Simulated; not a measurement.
A nudged elastic band was laid between two geometries of C5H9Cl (15 atoms, charge 0, multiplicity 1).

All numbers below come from RKS B3LYP/STO-3G.

```json
{
  "movable images": "7",
  "climbing image": "yes",
  "spring": "5.0 eV/Å²",
  "optimiser": "quadratic models (default)",
  "start path": "through a guess of the saddle point",
  "force threshold": "0.03 eV/Å",
  "iteration limit": "60",
  "end points": "relaxed"
}
```

Initial state:

```xyz
15
Properties=species:S:1:pos:R:3
C -1.919 0.317 1.313
C -1.364 0.265 0.096
C -0.370 -0.816 -0.332
Cl -1.200 -1.915 -1.609
C 0.948 -0.247 -0.955
C 1.773 0.558 0.093
H -2.625 1.109 1.591
H -1.691 -0.427 2.087
H -1.607 1.016 -0.670
H -0.141 -1.489 0.518
H 0.689 0.399 -1.811
H 1.548 -1.091 -1.337
H 2.058 -0.084 0.940
H 2.690 0.947 -0.373
H 1.189 1.407 0.479
```

Final state:

```xyz
15
Properties=species:S:1:pos:R:3
C -1.949 0.432 1.238
C -1.356 0.314 0.044
C -0.386 -0.816 -0.307
Cl -1.214 -1.943 -1.561
C 0.968 -0.318 -0.914
C 1.789 0.504 0.123
H -2.637 1.257 1.460
H -1.774 -0.289 2.047
H -1.547 1.041 -0.759
H -0.204 -1.458 0.577
H 0.755 0.300 -1.804
H 1.549 -1.196 -1.243
H 2.733 0.842 -0.331
H 1.225 1.389 0.455
H 2.027 -0.110 1.005
```

(1) What changes between the two ends?

(2) Give the energies along the band, and the barrier.

(3) What is the geometry of the highest image?

(4) What are the harmonic wavenumbers there?

The band took 8 iterations and about 2.1 core-minutes.

Results:

(1) No bond is made or broken. The dihedral C3–C5–C6–H15 goes from -60 to 60°. The two ends are copies of one structure, up to a mirror image or an exchange of like atoms.

(2) The forces met the threshold. The highest image is number 4 of 0 to 8, 0.114 eV above the ends, which have the same energy within 2 meV. A vibrational analysis at the climbing image gives one clearly imaginary mode, 220i cm⁻¹: a first-order saddle point. Limits of this set-up: minimal basis.

```
image  path coordinate (Å)  energy (eV)  dihedral C3–C5–C6–H15 (°)
    0                 0.00        0.000                        -60
    1                 0.46        0.013                        -48
    2                 0.92        0.051                        -32
    3                 1.37        0.095                        -16
    4                 1.83        0.114                          0
    5                 2.30        0.094                         17
    6                 2.77        0.050                         33
    7                 3.24        0.012                         49
    8                 3.71        0.000                         60
```

(3) 
```xyz
15
Properties=species:S:1:pos:R:3
C -1.926 0.390 1.270
C -1.362 0.290 0.060
C -0.387 -0.823 -0.325
Cl -1.213 -1.927 -1.601
C 0.959 -0.298 -0.929
C 1.782 0.535 0.116
H -2.616 1.205 1.519
H -1.721 -0.336 2.067
H -1.580 1.023 -0.730
H -0.192 -1.485 0.542
H 0.728 0.314 -1.816
H 1.543 -1.169 -1.271
H 2.766 0.076 0.291
H 1.941 1.562 -0.244
H 1.255 0.593 1.080
```

(4) 220i, 84, 106, 209, 266, 303, 386, 475, 674, 837, 881, 974, 1007, 1034, 1099, 1107, 1143, 1215, 1246, 1320, 1343, 1398, 1437, 1479, 1569, 1584, 1665, 1686, 1691, 1831, 3321, 3356, 3380, 3392, 3452, 3462, 3483, 3490, 3544 cm⁻¹.

Run time: 2.1 min on 1 thread of Intel(R) Xeon(R) 6975P-C (Granite Rapids), on a shared host, peak memory 0.13 GiB.
